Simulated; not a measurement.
Born–Oppenheimer molecular dynamics of AlBH$_{4}$S (7 atoms, charge 0, multiplicity 1). It starts from a relaxed structure.

Level of theory: RKS PBE0/def2-SVP.

```
ensemble        : NVT, Nosé–Hoover chain
time step       : 0.5 fs
steps asked     : 300
set temperature : 400 K
thermostat      : time constant 50 fs, chain length 5
seed            : 475739
```

First frame:

```xyz
7
Properties=species:S:1:pos:R:3
B -1.442 0.272 -0.504
S -0.054 1.327 -0.090
Al 1.451 -0.193 0.484
H -1.371 -0.931 -0.425
H -2.453 0.820 -0.867
H 1.067 -1.727 0.425
H 2.864 0.364 0.933
```

**Question.** What does the run give?

**Answer.** The run went to its last step.

| Item | Value |
| --- | --- |
| steps done | 300 |
| time covered | 150 fs |
| mean temperature over the second half | 446 K |
| spread of the potential energy over the second half | 15.3 meV per atom |
| mean potential energy of the second half above the start | 27.1 meV per atom |

The conserved energy stayed within 0.27 meV per atom of its start (net change 0.16 meV per atom), so the integration is sound. The mean temperature of the second half is 11 % above the set value. A run of 0.15 ps of so small a system gives no equilibrium averages.

**Question.** What happens to the structure?

**Answer.** Joined: B1–Al3 3.09 → 2.35 Å. Pairs count as bonded within 1.25 times the sum of covalent radii (0.12 Å more for H–H). This is one draw of velocities; another would differ in detail.

**Question.** How do temperature and energy run in time?

**Answer.** 
```tsv
time (fs)	T (K)	potential energy less start (eV)	conserved less start (meV/atom)
0.0	400	0.000	0.00
7.5	183	0.141	0.08
15.0	206	0.130	0.10
22.5	213	0.134	0.11
30.0	179	0.166	0.08
37.5	272	0.120	0.06
45.0	221	0.174	0.09
52.5	231	0.187	0.10
60.0	276	0.183	0.10
67.5	395	0.136	0.05
75.0	230	0.268	0.12
82.5	359	0.205	0.13
90.0	288	0.270	0.15
97.5	227	0.318	0.15
105.0	569	0.110	0.11
112.5	309	0.287	0.15
120.0	457	0.197	0.15
127.5	488	0.184	0.14
135.0	439	0.220	0.08
142.5	836	-0.034	0.08
150.0	712	0.030	0.16
```

Time of the run: 7.7 min on 1 CPU thread of a shared host.
